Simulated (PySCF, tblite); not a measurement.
# C3H7NS: changes of charge, part 2 of 2

tblite 0.8.0 and PySCF 2.14.0. Atoms count from 0. The steps go on from the part before.

## (12) Single point (C3H7NS): wB97X-D3(BJ)/ma-def2-TZVP

Geometry: PBE0-D3(BJ)/def2-SVP, that of another charge or spin state.

Job settings and geometry (Å):

```
{"job": {"kind": "sp", "xc": "wB97X", "basis": "ma-def2-TZVP", "d3": "d3bj", "grid": 2}, "charge": 0, "multiplicity": 1}
C      1.249452    -0.410773     0.511355
N     -0.078484    -0.136655    -0.032093
C     -0.475313     1.262681    -0.129367
C     -0.849007    -1.092089    -0.452304
S     -2.378054    -0.941921    -1.150849
H      1.441640    -1.489784     0.516415
H      1.305752    -0.020779     1.537781
H      2.005201     0.093857    -0.108023
H     -1.572929     1.343166    -0.140149
H     -0.062956     1.708752    -1.047908
H     -0.088034     1.807644     0.740868
H     -0.485051    -2.127500    -0.359184
```

Standard output:

```text
coarse grid: 10288 points
cycle   1  E = -571.5505193715  dE =  7.116e-01  |g| = 5.142e-01  |ddm| = 2.390e+00
cycle   2  E = -571.5321511416  dE =  1.837e-02  |g| = 6.719e-01  |ddm| = 1.494e+00
cycle   3  E = -571.6419340356  dE = -1.098e-01  |g| = 4.885e-02  |ddm| = 7.429e-01
cycle   4  E = -571.6426513596  dE = -7.173e-04  |g| = 2.952e-02  |ddm| = 1.254e-01
cycle   5  E = -571.6428521803  dE = -2.008e-04  |g| = 6.693e-03  |ddm| = 3.670e-02
cycle   6  E = -571.6428758052  dE = -2.362e-05  |g| = 3.674e-03  |ddm| = 2.733e-02
cycle   7  E = -571.6428810768  dE = -5.272e-06  |g| = 1.365e-03  |ddm| = 1.298e-02
final grid: 93968 points
cycle   8  E = -571.6333087209  dE = -3.969e-05  |g| = 3.451e-03  |ddm| = 3.566e-02
cycle   9  E = -571.6333097763  dE = -1.055e-06  |g| = 3.306e-03  |ddm| = 5.938e-03
cycle  10  E = -571.6333123228  dE = -2.547e-06  |g| = 4.562e-04  |ddm| = 3.534e-03
cycle  11  E = -571.6333124314  dE = -1.086e-07  |g| = 3.569e-04  |ddm| = 1.120e-03
cycle  12  E = -571.6333124758  dE = -4.437e-08  |g| = 8.887e-05  |ddm| = 7.710e-04
cycle  13  E = -571.6333124843  dE = -8.487e-09  |g| = 5.678e-05  |ddm| = 5.380e-04
converged SCF energy = -571.6333124843
```

It took 23 s on 1 thread of Arm Neoverse N1, shared host; peak memory 0.74 GiB.

## (13) Single point (C3H7NS+ (doublet), CN(C)C=[S+]): wB97X-D3(BJ)/ma-def2-TZVP

Geometry: PBE0-D3(BJ)/def2-SVP.

The job, as its differences from that of step 12:

```diff
@@ -1,2 +1,2 @@
-{"job": {"kind": "sp", "xc": "wB97X", "basis": "ma-def2-TZVP", "d3": "d3bj", "grid": 2}, "charge": 0, "multiplicity": 1}
+{"job": {"kind": "sp", "xc": "wB97X", "basis": "ma-def2-TZVP", "d3": "d3bj", "grid": 2}, "charge": 1, "multiplicity": 2}
 C      1.249452    -0.410773     0.511355
```

Standard output:

```text
final grid: 93968 points
cycle   1  E = -571.3239547661  dE = -4.630e-02  |g| = 1.892e-01  |ddm| = 6.044e-01
cycle   2  E = -571.3296516830  dE = -5.697e-03  |g| = 1.551e-01  |ddm| = 3.175e-01
cycle   3  E = -571.3387448017  dE = -9.093e-03  |g| = 3.371e-02  |ddm| = 1.164e-01
cycle   4  E = -571.3392137542  dE = -4.690e-04  |g| = 5.848e-03  |ddm| = 1.894e-02
cycle   5  E = -571.3392746453  dE = -6.089e-05  |g| = 3.207e-03  |ddm| = 1.185e-02
cycle   6  E = -571.3392898154  dE = -1.517e-05  |g| = 1.374e-03  |ddm| = 6.004e-03
cycle   7  E = -571.3392937385  dE = -3.923e-06  |g| = 6.147e-04  |ddm| = 3.334e-03
cycle   8  E = -571.3392952680  dE = -1.530e-06  |g| = 4.450e-04  |ddm| = 1.880e-03
cycle   9  E = -571.3392964345  dE = -1.167e-06  |g| = 3.569e-04  |ddm| = 1.586e-03
cycle  10  E = -571.3392977701  dE = -1.336e-06  |g| = 3.017e-04  |ddm| = 2.052e-03
cycle  11  E = -571.3392997538  dE = -1.984e-06  |g| = 2.222e-04  |ddm| = 3.883e-03
cycle  12  E = -571.3393006603  dE = -9.065e-07  |g| = 1.816e-04  |ddm| = 2.358e-03
cycle  13  E = -571.3393014661  dE = -8.058e-07  |g| = 1.326e-04  |ddm| = 2.804e-03
cycle  14  E = -571.3393019597  dE = -4.936e-07  |g| = 8.349e-05  |ddm| = 2.786e-03
cycle  15  E = -571.3393021072  dE = -1.475e-07  |g| = 5.361e-05  |ddm| = 1.647e-03
cycle  16  E = -571.3393021405  dE = -3.327e-08  |g| = 2.581e-05  |ddm| = 8.256e-04
cycle  17  E = -571.3393021461  dE = -5.686e-09  |g| = 1.274e-05  |ddm| = 3.548e-04
converged SCF energy = -571.3393021461
```

Wall time 64 s (1 thread of Arm Neoverse N1, shared host); peak memory 0.81 GiB.

## (14) Single point (C3H7NS): wB97X-D3(BJ)/ma-def2-TZVP in acetonitrile

Geometry: PBE0-D3(BJ)/def2-SVP.

Job settings and geometry (Å):

```
{"job": {"kind": "sp", "xc": "wB97X", "basis": "ma-def2-TZVP", "d3": "d3bj", "grid": 2, "solvent": "acetonitrile"}, "charge": 0, "multiplicity": 1}
C      1.240131    -0.407516     0.452847
N     -0.084922    -0.120427    -0.035508
C     -0.437815     1.272026    -0.157061
C     -0.938298    -1.104512    -0.364398
S     -2.471471    -0.973017    -0.937667
H      1.395582    -1.493691     0.493844
H      1.385487     0.006881     1.465090
H      2.007133     0.031959    -0.207527
H     -1.476229     1.334242    -0.509941
H      0.227072     1.777302    -0.877434
H     -0.345047     1.778089     0.818020
H     -0.489383    -2.098488    -0.204692
```

Standard output:

```text
final grid: 93968 points
cycle   1  E = -571.6484093589  dE = -2.604e-03  |g| = 3.780e-02  |ddm| = 2.637e-01
cycle   2  E = -571.6488402915  dE = -4.309e-04  |g| = 3.002e-02  |ddm| = 1.031e-01
cycle   3  E = -571.6490950130  dE = -2.547e-04  |g| = 1.001e-02  |ddm| = 3.291e-02
cycle   4  E = -571.6491675201  dE = -7.251e-05  |g| = 4.199e-03  |ddm| = 3.470e-02
cycle   5  E = -571.6491816600  dE = -1.414e-05  |g| = 1.645e-03  |ddm| = 1.420e-02
cycle   6  E = -571.6491837768  dE = -2.117e-06  |g| = 5.782e-04  |ddm| = 5.058e-03
cycle   7  E = -571.6491840726  dE = -2.958e-07  |g| = 2.286e-04  |ddm| = 2.476e-03
cycle   8  E = -571.6491841066  dE = -3.398e-08  |g| = 4.682e-05  |ddm| = 1.231e-03
cycle   9  E = -571.6491841079  dE = -1.300e-09  |g| = 1.781e-05  |ddm| = 1.892e-04
converged SCF energy = -571.6491841079
```

Wall time 25 s (1 thread of Arm Neoverse N1, shared host); peak memory 0.81 GiB.

## (15) Single point (C3H7NS+ (doublet), CN(C)C=[S+]): wB97X-D3(BJ)/ma-def2-TZVP in acetonitrile

Geometry: PBE0-D3(BJ)/def2-SVP.

Job settings and geometry (Å):

```
{"job": {"kind": "sp", "xc": "wB97X", "basis": "ma-def2-TZVP", "d3": "d3bj", "grid": 2, "solvent": "acetonitrile"}, "charge": 1, "multiplicity": 2}
C      1.249452    -0.410773     0.511355
N     -0.078484    -0.136655    -0.032093
C     -0.475313     1.262681    -0.129367
C     -0.849007    -1.092089    -0.452304
S     -2.378054    -0.941921    -1.150849
H      1.441640    -1.489784     0.516415
H      1.305752    -0.020779     1.537781
H      2.005201     0.093857    -0.108023
H     -1.572929     1.343166    -0.140149
H     -0.062956     1.708752    -1.047908
H     -0.088034     1.807644     0.740868
H     -0.485051    -2.127500    -0.359184
```

Standard output:

```text
final grid: 93968 points
cycle   1  E = -571.4285840501  dE = -8.040e-04  |g| = 1.514e-02  |ddm| = 1.189e-01
cycle   2  E = -571.4286636025  dE = -7.955e-05  |g| = 1.222e-02  |ddm| = 3.779e-02
cycle   3  E = -571.4287346247  dE = -7.102e-05  |g| = 2.503e-03  |ddm| = 9.983e-03
cycle   4  E = -571.4287403537  dE = -5.729e-06  |g| = 1.306e-03  |ddm| = 6.640e-03
cycle   5  E = -571.4287420293  dE = -1.676e-06  |g| = 4.368e-04  |ddm| = 2.953e-03
cycle   6  E = -571.4287423791  dE = -3.499e-07  |g| = 1.839e-04  |ddm| = 9.923e-04
cycle   7  E = -571.4287425092  dE = -1.300e-07  |g| = 1.026e-04  |ddm| = 6.472e-04
cycle   8  E = -571.4287425551  dE = -4.595e-08  |g| = 6.295e-05  |ddm| = 3.314e-04
cycle   9  E = -571.4287425927  dE = -3.755e-08  |g| = 4.982e-05  |ddm| = 3.281e-04
cycle  10  E = -571.4287426221  dE = -2.940e-08  |g| = 4.269e-05  |ddm| = 3.008e-04
cycle  11  E = -571.4287426555  dE = -3.348e-08  |g| = 3.517e-05  |ddm| = 4.042e-04
cycle  12  E = -571.4287426960  dE = -4.042e-08  |g| = 2.354e-05  |ddm| = 6.761e-04
cycle  13  E = -571.4287427154  dE = -1.945e-08  |g| = 1.409e-05  |ddm| = 5.864e-04
cycle  14  E = -571.4287427193  dE = -3.842e-09  |g| = 1.015e-05  |ddm| = 2.396e-04
converged SCF energy = -571.4287427193
```

Run time: 54 s. Hardware: 1 thread of Arm Neoverse N1, shared host; peak memory 0.81 GiB.

## (16) Changes of charge: wB97X-D3(BJ)/ma-def2-TZVP

This step combines the energies above: geometries from PBE0-D3(BJ)/def2-SVP, zero-point and thermal terms from PBE0-D3(BJ)/def2-SVP.

Job settings and geometry (Å):

```
{"job": {"kind": "rx", "dirs": [1], "geom": {"xc": "PBE0", "basis": "def2-SVP", "d3": "d3bj", "grid": 1}, "hess": 1, "level": {"xc": "wB97X", "basis": "ma-def2-TZVP", "d3": "d3bj", "solvents": ["acetonitrile"]}}, "charge": 0, "multiplicity": 1}
C      1.240131    -0.407516     0.452847
N     -0.084922    -0.120427    -0.035508
C     -0.437815     1.272026    -0.157061
C     -0.938298    -1.104512    -0.364398
S     -2.471471    -0.973017    -0.937667
H      1.395582    -1.493691     0.493844
H      1.385487     0.006881     1.465090
H      2.007133     0.031959    -0.207527
H     -1.476229     1.334242    -0.509941
H      0.227072     1.777302    -0.877434
H     -0.345047     1.778089     0.818020
H     -0.489383    -2.098488    -0.204692
```

Output (the driver's rows laid out field by field):

```text
ionisation and electron attachment, wB97X-D3(BJ)/ma-def2-TZVP // PBE0-D3(BJ)/def2-SVP

row 1
  change                  oxidation
  charge                  1
  multiplicity            2
  vertical_ev             8.2459
  vertical_s2             0.755
  formula                 C3H7NS
  smiles                  CN(C)C=[S+]
  kept                    yes
  pieces                  1
  point_group             C1
  adiabatic_electronic_ev 8.0809
  adiabatic_ev            8.0839
  free_energy_ev          8.0641
  s2                      0.755
  bonds_moved             1 3 1.343 1.297; 3 4 1.642 1.688; 0 1 1.441 1.461; 1 2 1.442 1.458
  spin_on                 4 S 0.989
  charge_moved            4 S 0.615; 1 N 0.103
  vertical_back_ev        8.0004
  relaxation_parent_ev    0.0805
  relaxation_ion_ev       0.165
  reorganisation_ev       0.2455
  solution                solvent acetonitrile, absolute_potential_v 5.9817, solvation_parent_kj -33.9, solvation_ion_kj -234.83
```

Run time: 24 min. Hardware: 1 thread of Arm Neoverse N1, shared host; peak memory 0.81 GiB.

Energy taken up on oxidation, or given off on reduction (eV; adiabatic with zero-point energy):

| change | product | vertical | adiabatic | free energy | reorganisation | ⟨S²⟩ |
| --- | --- | --- | --- | --- | --- | --- |
| oxidation (multiplicity 2) | CN(C)C=[S+] | 8.25 | 8.08 | 8.06 | 0.25 | 0.76 |

On oxidation to multiplicity 2 charge changes most on S4 (+0.61 e), N1 (+0.10 e); the spin sits on S4 (0.99); the bond N1–C3 goes from 1.343 to 1.297 Å; the absolute potential is 5.98 V in acetonitrile.

## (17) Outcome

The summary covers parts 1 to 2.

```
                                     quantity                                value
    strongest single infrared mode (GFN2-xTB)                1529 cm⁻¹, 292 km/mol
                 zero-point energy (GFN2-xTB)                        60.8 kcal/mol
         rotational constants (main isotopes)                 9.04, 2.42, 1.96 GHz
ionisation energy (wB97X-D3(BJ)/ma-def2-TZVP)  vertical 8.25 eV, adiabatic 8.08 eV
```

What this shows: All 30 modes are real, so the xTB geometry is a minimum. Unscaled tight-binding wavenumbers are off by several per cent, some by more. Its intensities can rank the bands wrongly. Over 3 steps the energy fell by 0.037 eV; of the close pairs, C3–H11 changed most, 1.087 to 1.102 Å (PBE0/def2-SVP). At wB97X-D3(BJ)/ma-def2-TZVP, relaxation with the zero-point term after oxidation moves the energy taken up from 8.25 eV (vertical) to 8.08 eV (adiabatic, with zero-point energy).
